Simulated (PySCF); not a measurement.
# BH2 (boron dihydride): USVWN5/cc-pVDZ

Aim: the vertical doublet–quartet gap of BH2 (boron dihydride) at USVWN5/cc-pVDZ, from 2 runs. Input form: a Python script.

The calculation is run with PySCF 2.14.0.

7 further runs of the same task are left out: 7 set aside as unsound or not needed.

## Step 1: The system as given

BH2 has 3 atoms, charge 0, and is taken as a doublet. SMILES: `[BH2]`. The shape is that of a GFN2-xTB optimisation.

Bond lengths: B1–H2 1.159 Å, B1–H3 1.159 Å. Angles: H2–B1–H3 128.4°.

## Step 2: A single-point energy at USVWN5/cc-pVDZ

The input, geometry.xyz:

```xyz
3

B      0.262840    -0.166230     0.128640
H      0.280020     0.985320     0.260980
H     -0.542860    -0.819090    -0.389630
```

The input, run.py:

```python
from pyscf import gto, dft

mol = gto.M(
    atom='geometry.xyz',
    spin=1,
    max_memory=1860,
    charge=0,
    verbose=3,
    basis='cc-pvdz',
)

mf = dft.UKS(mol, xc='svwn')
mf.conv_tol = 1e-10
mf.grids.level = 5
mf.kernel()
if not mf.converged:
    mf = mf.newton().run(mf.mo_coeff, mf.mo_occ)

etot = mf.e_tot
print('Final energy', etot)
```

Command:

```
$ OMP_NUM_THREADS=1 python run.py
```

The program printed:

```text
converged SCF energy = -25.5942878021387  <S^2> = 0.75110556  2S+1 = 2.0011053
Final energy -25.59428780213873
```

Wall time 2.3 s (1 thread of Arm Neoverse N1, shared host); peak memory 0.14 GiB.

## Step 3: The quartet, same level

The input, input.py:

```python
from pyscf import gto, dft

system = gto.M(
    atom='''
B      0.496696    -0.314129     0.243094
H      0.529161     1.861985     0.493181
H     -1.025857    -1.547856    -0.736294
''',
    basis='cc-pvdz',
    max_memory=1860,
    unit='bohr',
    spin=3,
    verbose=3,
)

ks = dft.UKS(system, xc='svwn')
ks.conv_tol = 1e-10
ks.grids.level = 5
ks.kernel()
if not ks.converged:
    ks = ks.newton().run(ks.mo_coeff, ks.mo_occ)

e_tot = ks.e_tot
print(f'total energy: {e_tot:.8f} hartree')
```

Command:

```
$ OMP_NUM_THREADS=1 python input.py
```

The program printed:

```text
WARN: HOMO -0.142535447796462 >= LUMO -0.380959925201426

WARN: HOMO -0.143348267471906 >= LUMO -0.332401240831773

WARN: HOMO -0.160722439266923 >= LUMO -0.336697030391115

WARN: HOMO -0.155726755127692 >= LUMO -0.330199958551467

WARN: HOMO -0.156250411902718 >= LUMO -0.330952334835473

WARN: HOMO -0.156246663097646 >= LUMO -0.330928333791885

WARN: HOMO -0.15624533312711 >= LUMO -0.330923045901578

WARN: HOMO -0.156246115763739 >= LUMO -0.330922516628742

WARN: HOMO -0.156246258554916 >= LUMO -0.330922596622758

WARN: HOMO -0.156246248892492 >= LUMO -0.330922584735676

converged SCF energy = -25.4134333438314  <S^2> = 3.7514071  2S+1 = 4.0007035
total energy: -25.41343334 hartree
```

Run time: 2.5 s. Hardware: 1 thread of Arm Neoverse N1, shared host; peak memory 0.14 GiB.

## Step 4: Outcome

Level: USVWN5/cc-pVDZ.

| quantity | value |
| --- | --- |
| doublet: total energy | -25.59429 Eh |
| doublet: dipole moment | 0.55 D |
| doublet: HOMO energy (highest over α and β) | -4.74 eV |
| doublet: LUMO energy (lowest over α and β) | -3.66 eV |
| doublet: ⟨S²⟩ | 0.751 |
| quartet: total energy | -25.41343 Eh |
| quartet: dipole moment | 1.39 D |
| quartet: HOMO energy (highest over α and β) | -4.25 eV |
| quartet: ⟨S²⟩ | 3.751 |
| vertical energy of the quartet above the doublet | 4.921 eV |

At this shape the quartet lies 4.92 eV (475 kJ/mol) above the doublet. Mulliken charges (doublet) run from -0.09 on B1 to +0.04 on H2; they depend strongly on the basis.
